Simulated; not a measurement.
Species: C₂H (charge 0, doublet). It need not be the lowest isomer of its formula. SMILES: [CH][C]
Geometry: optimised at B3LYP-D3(BJ)/def2-TZVP.

Property: atomisation energy (electronic, to ground-state atoms), in kcal/mol. Valence correlation only, unless marked. UHF or UKS for open shells. No spin-orbit coupling. Non-relativistic. The coupled-cluster limit lacks core correlation, which all-electron functionals hold. Basis-set limits of correlation are two-point, X^-3; Hartree-Fock from the larger set.

```
level             program  atomisation energy (kcal/mol)
----------------  -------  -----------------------------
HF/STO-3G         unnamed                          208.4
B3LYP/def2-TZVPD  unnamed                          262.4
```

Task: Estimate the value at CCSD(T)/CBS(def2-TZVPPD,def2-QZVPPD) as computed with an electronic-structure code.

Result: 263.0 kcal/mol
